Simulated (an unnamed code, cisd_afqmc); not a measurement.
Species: O, charge 0, triplet.

Wanted: electron affinity (O- (doublet) against O (triplet)), in eV. UHF or UKS for unpaired electrons; spin-orbit terms are left out. Cores are frozen in correlated methods. Rows without X2C or -DK are non-relativistic. The Monte Carlo rows (phaseless AFQMC, CISD trial, step 0.005/hartree) carry one-sigma bars that omit the constraint's bias. Outlying blocks are dropped, and bars are widened where a walk drifts. Over all cases where full CI ran beside it in this data, AFQMC minus full CI had a median of +0.1 mEh and passed +0.4 mEh in a tenth of the cases. CBS(X,Y): correlation extrapolated as X^-3, Hartree-Fock from the larger set. A bracket is a step between two methods taken in the basis named. The functionals are non-relativistic, so their misses hold any scalar relativity. 'core' is core correlation in cc-pwCVTZ, 'X2C' scalar relativity in cc-pVTZ-DK, both at CCSD(T). Full CI freezes restricted core orbitals, also for open shells; the composite that ends in it estimates full CI at the basis-set limit. def2-TZVPD holds few diffuse functions, which lowers the functionals' binding of the extra electron.

Measured: 1.46 eV (pymatgen's periodic table).

```json
[
 {"level": "HF/aug-cc-pVTZ", "program": "unnamed code", "electron affinity (eV)": "-0.57", "error against that value": "-2.03"},
 {"level": "r2SCANh/def2-TZVPD", "program": "unnamed code", "electron affinity (eV)": "1.40", "error against that value": "-0.06"},
 {"level": "CAM-B3LYP/def2-TZVPD", "program": "unnamed code", "electron affinity (eV)": "1.65", "error against that value": "0.19"},
 {"level": "MP2/aug-cc-pVTZ", "program": "unnamed code", "electron affinity (eV)": "1.42", "error against that value": "-0.04"},
 {"level": "CCSD/aug-cc-pVDZ", "program": "unnamed code", "electron affinity (eV)": "1.09", "error against that value": "-0.37"},
 {"level": "CCSD(T)/CBS(aug-cc-pVTZ,aug-cc-pVQZ)", "program": "unnamed code", "electron affinity (eV)": "1.45", "error against that value": "-0.01"},
 {"level": "CCSD(T)/CBS(aug-cc-pVTZ,aug-cc-pVQZ) + core + X2C", "program": "unnamed code", "electron affinity (eV)": "1.45", "error against that value": "-0.01"},
 {"level": "CCSDTQ/aug-cc-pVDZ", "program": "unnamed code", "electron affinity (eV)": "1.21", "error against that value": "-0.25"},
 {"level": "AFQMC/CISD/aug-cc-pVQZ", "program": "cisd_afqmc", "electron affinity (eV)": "1.41 ± 0.01", "error against that value": "-0.05"},
 {"level": "CCSD(T)/CBS(aug-cc-pVTZ,aug-cc-pVQZ) + [CCSDT(Q) - CCSD(T)]/aug-cc-pVTZ + core + X2C", "program": "unnamed code", "electron affinity (eV)": "1.47", "error against that value": "0.01"},
 {"level": "CCSD(T)/CBS(aug-cc-pVTZ,aug-cc-pVQZ) + [AFQMC/CISD - CCSD(T)]/aug-cc-pVQZ + core + X2C", "program": "unnamed code + cisd_afqmc", "electron affinity (eV)": "1.46 ± 0.01", "error against that value": "0.00"},
 {"level": "CCSD(T)/CBS(aug-cc-pVTZ,aug-cc-pVQZ) + [CCSDT(Q) - CCSD(T)]/aug-cc-pVQZ + [FCI - CCSDT(Q)]/aug-cc-pVDZ + core + X2C", "program": "unnamed code", "electron affinity (eV)": "1.47", "error against that value": "0.01"}
]
```

The unnamed code is a first-principles code.
